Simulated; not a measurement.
in.yaml

```yaml
crystal:
  periodic: [false, false, false]
  atoms:
    - {symbol: Be, position_ang: [0.000000, -0.230089, 0.029518]}
    - {symbol: H, position_ang: [0.000000, 1.216654, -1.212893]}
    - {symbol: H, position_ang: [0.000000, 0.840614, 0.948963]}
basis:
  gaussian: {orbitals: def2-SVPD, fitting: {mean_field: def2-universal-jkfit}}
total_charge: 1
magnetization: {spin_polarized: false, initial_magnetization: 1}
correlation: {method: ccsdt, electrons: all}
```

```sh
$ dft run in.yaml --threads 1 --pin off --events-out ev --progress --plain --max-ram 2393MiB
```

The program prints:

```
87 factors; integrals over basis functions are off by at most 5.2e-1 eV
mean field evaluation 1: about -416.7869 eV, gradient 5.8e0 eV
mean field evaluation 2: about -417.1879 eV, gradient 2.3e0 eV
mean field evaluation 4: about -417.3741 eV, gradient 3.1e-1 eV
mean field evaluation 8: about -416.7869 eV, gradient 5.8e0 eV
mean field evaluation 16: about -417.3566 eV, gradient 1.1e0 eV
mean field evaluation 32: about -399.8273 eV, gradient 1.9e1 eV
mean field -417.37562885 eV, -15.3382714528 hartree, gradient 1.2e-6 eV, S^2 0.750000; 1 other end points of the search recorded, 0 dependent functions left out
reference -417.37562885 eV, -15.3382714528 hartree; 3, 2 occupied and 25, 26 virtual orbitals, 87 factors
second order -0.73489896 eV of doubles, -0.03112578 eV of singles
cycle   1  -0.95505014 eV  change   -1.9e-1 eV  update   4.6e-2
cycle   2  -1.07948855 eV  change   -1.2e-1 eV  update   2.7e-2
cycle   3  -1.10687804 eV  change   -2.7e-2 eV  update   1.5e-2
cycle   4  -1.11770047 eV  change   -1.1e-2 eV  update   6.7e-3
cycle   5  -1.11951977 eV  change   -1.8e-3 eV  update   3.5e-3
cycle   6  -1.12132778 eV  change   -1.8e-3 eV  update   2.0e-3
cycle   7  -1.12263695 eV  change   -1.3e-3 eV  update   8.7e-4
cycle   8  -1.12268932 eV  change   -5.2e-5 eV  update   4.9e-4
cycle   9  -1.12265687 eV  change    3.2e-5 eV  update   2.9e-4
cycle  10  -1.12276271 eV  change   -1.1e-4 eV  update   1.2e-4
cycle  11  -1.12273976 eV  change    2.3e-5 eV  update   4.5e-5
cycle  12  -1.12272373 eV  change    1.6e-5 eV  update   1.7e-5
cycle  13  -1.12271942 eV  change    4.3e-6 eV  update   6.0e-6
cycle  14  -1.12272533 eV  change   -5.9e-6 eV  update   2.5e-6
cycle  15  -1.12272650 eV  change   -1.2e-6 eV  update   9.5e-7
cycle  16  -1.12272616 eV  change    3.4e-7 eV  update   4.8e-7
Total energy: -418.49835501 eV, -15.3795308782 hartree
```

The T1 diagnostic is 0.046.

Ran on 1 thread of Arm Neoverse V1, shared host: 0.87 s wall, 0.19 GiB peak host memory.
